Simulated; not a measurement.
Input:
A basis named .json is the Basis Set Exchange file of that set.

Input:
```yaml
crystal:
  periodic: [false, false, false]
  atoms:
    - {symbol: C, position_ang: [1.48923700, 0.70079263, 0.00925021]}
    - {symbol: C, position_ang: [-0.03929376, 0.78325927, 0.00066342]}
    - {symbol: S, position_ang: [-0.85165386, -0.85211429, -0.00580082]}
    - {symbol: H, position_ang: [-0.35574310, 1.36679086, 0.87704767]}
    - {symbol: H, position_ang: [-0.34577701, 1.36877731, -0.87793506]}
    - {symbol: H, position_ang: [1.96495899, 1.69625100, 0.01307846]}
    - {symbol: H, position_ang: [1.82668773, 0.14785365, 0.88999214]}
    - {symbol: H, position_ang: [1.83667574, 0.14984447, -0.86885190]}
basis:
  gaussian:
    orbitals: cc-pV_T+d_Z.json
total_charge: -1
magnetization: {spin_polarized: false}
correlation: {method: ccsd_t, electrons: outside_noble_gas}
```

Which total energy does the run end on?

-476.82537 Eh (CCSD(T)/cc-pV(T+d)Z). The basis has 169 functions.

It need not be the lowest isomer of its formula. Whether it binds its extra electron was not tested at this geometry.
